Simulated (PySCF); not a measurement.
HLi, charge -1, doublet, at the geometry of the source list (a state made from the parent by changing its charge; the spin is typed, not shown lowest) (in this run its highest filled SCF level lies above zero, so its values depend strongly on the basis, on diffuse functions most of all). Base run: PySCF with HF/6-31G*.

PySCF was given this input:
```python
from pyscf import gto, scf, solvent

mol = gto.Mole()
mol.atom = '''
    Li    0.409200    0.099800   -0.548300
    H    -0.409200   -0.099800    0.548300
'''
mol.basis = '6-31g*'
mol.charge = -1
mol.spin = 1
mol.verbose = 4
mol.build()

mf = scf.UHF(mol)
mf.kernel()
```

Each row names what was changed in the base input (with any setting that the change needs).

```json
[
 {"change": "base", "ΔE vs base (kcal/mol)": "0.000"},
 {"change": "model = IEF-PCM; solvent = water; lebedev_order = 41", "ΔE vs base (kcal/mol)": "-57.07"},
 {"change": "model = IEF-PCM; solvent = water; vdw_scale = 1.1", "ΔE vs base (kcal/mol)": "-55.94"},
 {"change": "model = IEF-PCM; solvent = n-hexane", "ΔE vs base (kcal/mol)": "-25.41"},
 {"change": "model = IEF-PCM; solvent = water; r_probe = 0.5", "ΔE vs base (kcal/mol)": "-53.92"},
 {"change": "model = IEF-PCM; solvent = dichloromethane", "ΔE vs base (kcal/mol)": "-50.57"},
 {"change": "model = ddCOSMO; solvent = water", "ΔE vs base (kcal/mol)": "-36.99"},
 {"change": "model = SS(V)PE; solvent = water", "ΔE vs base (kcal/mol)": "-56.04"},
 {"change": "model = C-PCM; solvent = water", "ΔE vs base (kcal/mol)": "-56.99"},
 {"change": "model = IEF-PCM; solvent = water; vdw_scale = 1.4", "ΔE vs base (kcal/mol)": "-55.98"},
 {"change": "model = IEF-PCM; solvent = water; lebedev_order = 11", "ΔE vs base (kcal/mol)": "-55.66"},
 {"change": "model = IEF-PCM; solvent = water; vdw_scale = 1.0", "ΔE vs base (kcal/mol)": "-53.34"}
]
```

The base is the gas phase, so ΔE is the electrostatic part of solvation at a fixed geometry, without cavity and dispersion terms.

Open shells are given as the SCF converged; they aren't shown to be the lowest states, and a large step between rows can be another state.

The gas-phase anion may not be bound at this level, which the solvent then changes.
